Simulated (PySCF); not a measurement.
Compound: C₅H₈.
SMILES with atom numbers: `[CH2:1]1[CH2:2][C@H:3]2[CH2:4][C@@H:5]12`

NICS is the negative of the GIAO shielding at a point without a nucleus: at the ring centre (0) and 1 Å above and below it (1); zz is the component along the ring normal. Level: GIAO PBE0/pcSseg-1 (PySCF, non-relativistic, gas phase) on the PBE0-D3(BJ)/def2-SVP geometry, one conformer.

Rings: 1. C1–C2–C3–C5; 2. C3–C4–C5.

| set | NICS(0) | NICS(1), two faces | NICS(1)zz, two faces |
| --- | --- | --- | --- |
| P | -43.1 | -9.8 / -5.6 | -25.8 / -18.4 |
| Q | -6.8 | -5.6 / 0.4 | 0.3 / 3.4 |

Q: Which set (ppm) belongs to which ring?

A: P = 2, Q = 1.
- 1 (4-membered carbocycle; formal bonds all single): mean NICS(1)zz 1.9 ppm, near zero. C1, C2, C3, C5 have four or more neighbours, and the NICS criterion for π rings isn't applied.
- 2 (3-membered carbocycle; formal bonds all single): mean NICS(1)zz -22.1 ppm, shielded. C3, C4, C5 have four or more neighbours, so the value isn't read as a sign of a π ring current.

Q: How do the rings differ in shape?

A: 
| ring | bond lengths (Å) | rms pucker (Å) | HOMA | nearest outside atom to a NICS(1) probe (Å) |
| --- | --- | --- | --- | --- |
| 1 | 1.553, 1.525, 1.522, 1.525 | 0.00 | – | carbon 1.28 |
| 2 | 1.495, 1.495, 1.522 | 0.00 | – | carbon 1.35 |

Cost: the PBE0/pcSseg-1 NMR shielding run behind this (13 atoms in its input) needed 8.3 s of wall time on one thread (processor not recorded).
